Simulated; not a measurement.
Input file:

```yaml
crystal:
  periodic: [false, false, false]
  atoms:
    - {symbol: F, position_ang: [-0.036345, 0.579854, 2.877225]}
    - {symbol: O, position_ang: [-0.194885, -1.288537, 0.700778]}
    - {symbol: S, position_ang: [0.195493, 0.273421, -1.981530]}
    - {symbol: H, position_ang: [-2.440617, 0.825752, -2.318541]}
basis:
  gaussian: {orbitals: cc-pVDZ}
correlation: {active_space: {ras: {orbitals: [10, 0, 34], electrons: 20, max_holes: 2, max_particles: 2}, fixed_orbitals: true}}
accuracy: high
```

```sh
$ dft run in.yaml --threads 1 --pin off --events-out ev --progress --plain --max-ram 2393MiB
```

Q: One thing in this input was set wrong on purpose, beside settings that are merely unusual. What is the gravest fault, and what does the program do?

A: Coordinates in the wrong unit (values in bohr typed as Å, so distances are 1.89 times too long). How the run ends: converged.
```
879 factors; integrals over basis functions are off by at most 3.1e-9 eV
mean field evaluation 1: about -15510.3648 eV, gradient 8.8e1 eV
mean field evaluation 2: about -15510.3747 eV, gradient 8.8e1 eV
mean field evaluation 4: about -15535.8135 eV, gradient 6.9e1 eV
mean field evaluation 8: about -15554.9619 eV, gradient 1.4e1 eV
mean field evaluation 16: about -15556.4221 eV, gradient 2.1e0 eV
mean field evaluation 32: about -15556.5478 eV, gradient 6.0e-2 eV
mean field evaluation 64: about -15554.7017 eV, gradient 2.2e1 eV
mean field evaluation 96: about -15556.5375 eV, gradient 1.5e-1 eV
mean field evaluation 128: about -15556.5429 eV, gradient 1.2e-1 eV
mean field evaluation 160: about -15556.4700 eV, gradient 8.9e-1 eV
mean field evaluation 192: about -15556.5405 eV, gradient 2.2e-1 eV
mean field evaluation 224: about -15554.9899 eV, gradient 1.5e1 eV
mean field evaluation 256: about -15552.3450 eV, gradient 1.3e1 eV
mean field evaluation 288: about -15556.0758 eV, gradient 1.1e1 eV
mean field evaluation 320: about -15556.5474 eV, gradient 5.4e-1 eV
mean field evaluation 352: about -15556.5473 eV, gradient 4.8e-1 eV
mean field evaluation 384: about -15556.5067 eV, gradient 1.0e0 eV
mean field evaluation 416: about -15556.5485 eV, gradient 1.7e-1 eV
mean field evaluation 448: about -15556.1024 eV, gradient 7.3e-1 eV
mean field evaluation 480: about -15556.4557 eV, gradient 1.1e0 eV
mean field -15556.54881188 eV, -571.6926242289 hartree, gradient 4.4e-8 eV, S^2 0.000000; 23 other end points of the search recorded, 0 dependent functions left out
reference -15556.54881188 eV, -571.6926242289 hartree; 17, 17 occupied and 34, 34 virtual orbitals, 879 factors
state -15569.69040969 eV, -572.1755690408 hartree
Total energy: -15569.69040969 eV, -572.1755690408 hartree
```

Time and hardware: the run behind this (4 atoms in its input) took 22 s (wall time) on one thread of Intel Xeon at 2.8 GHz. The host was shared with other jobs. The program was a development build.
